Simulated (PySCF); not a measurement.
Input for PySCF:
```python
from pyscf import gto, scf, dft

mol = gto.Mole()
mol.atom = '''
    N     0.02634660   -0.00099173    0.29394606
    O     0.01046225    1.10203615   -0.12685565
    O    -0.03351552   -1.10116839   -0.13034716
'''
mol.basis = 'cc-pvdz'
mol.spin = 1
mol.verbose = 5
mol.build()

mf = dft.ROKS(mol)
mf.xc = 'pbe0'
mf.kernel()
```

What dipole moment does PBE0/cc-pVDZ (PySCF) give?

0.29 D

Give the number of basis functions at the level PBE0/cc-pVDZ.

42

What Mulliken (on the basis functions themselves) charges in atom order does PBE0/cc-pVDZ give?

N1 0.31, O2 -0.16, O3 -0.16

Give the total energy at the level PBE0/cc-pVDZ.

-409.760639 Ry

Predict the nuclear repulsion energy at this geometry.

65.5670 Eh

These values belong to the state on which the SCF converged, which isn't shown to be the lowest.
